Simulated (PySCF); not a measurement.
**Computed NMR parameters against published values**

Atoms are numbered as in `[CH3:1][C:2]([CH3:3])([CH3:4])[NH2:5]`. Hydrogens are named by the atom that carries them.

PySCF 2.14 calculation with GFN2-xTB structure and shieldings: GIAO PBE0/pcSseg-1; in vacuum, averaged over atoms made equivalent by symmetry, fast rotation or ring inversion, non-relativistic, one computed conformer.

Reference values: measured (solution, not stated per compound (mostly CDCl3 or CCl4); Pretsch, Buehlmann, Badertscher, Structure Determination of Organic Compounds, 4th ed. (2009)).
| atoms | quantity | reference | computed | computed, scaled |
| --- | --- | --- | --- | --- |
| C2 | δ 13C | 47.2 | 49.0 | 45.6 |
| C1/C3/C4 | δ 13C | 32.9 | 34.4 | 31.3 |
| H(C1)/H(C3)/H(C4) | δ 1H | 1.15 | 1.14 | 1.16 |

Computed shifts are σ(ref) − σ with the named reference compound (TMS for H and C) calculated as an isolated molecule at the same level. The measured values may be among those fitted. Scaled to experiment by linear calibration (H and C: mostly CDCl3 data, vs TMS): 13C (scatter 2.1 ppm rms, 2.3 ppm with the 13 outliers that the fit left out); 1H (scatter 0.17 ppm rms, 0.18 ppm with the 4 outliers that the fit left out). Occasional misses reach two or three times the rms, and more in compound classes unlike the fitted ones. Hydrogens on heteroatoms aren't scaled, only referred to computed TMS.

Q: How far are the unscaled 13C shifts from the references?

A: Mean signed difference +1.65 ppm, mean absolute 1.65 ppm over 2 comparisons; the largest is +1.8 ppm at C2 (fully substituted sp3 carbon bonded to N).

Timing: the PBE0/pcSseg-1 NMR shielding run behind this (16 atoms in its input) took 24 s (wall time) on one thread (processor not recorded).
